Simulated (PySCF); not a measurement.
PySCF input:

```python
from pyscf import gto, scf, dft

mol = gto.M(
    atom='''
    P    -0.00000000   -0.00000000   -0.94474959
    P     0.00000000    0.00000000    0.94474959
    ''',
    basis='def2-tzvpd',
    charge=0,
    spin=0,
    verbose=4,
)

mf = dft.RKS(mol, xc='bp86').density_fit(auxbasis='def2-universal-jkfit')
mf.grids.level = 3
mf.conv_tol = 1e-9
mf.max_cycle = 100
mf.max_memory = 1500
mf.kernel()
if not mf.converged:
    mf = mf.newton()
    mf.kernel(mf.make_rdm1())
mf.analyze()
```

Question: What final total energy does it print?

Answer: -682.78503 Eh (BP86/def2-TZVPD).
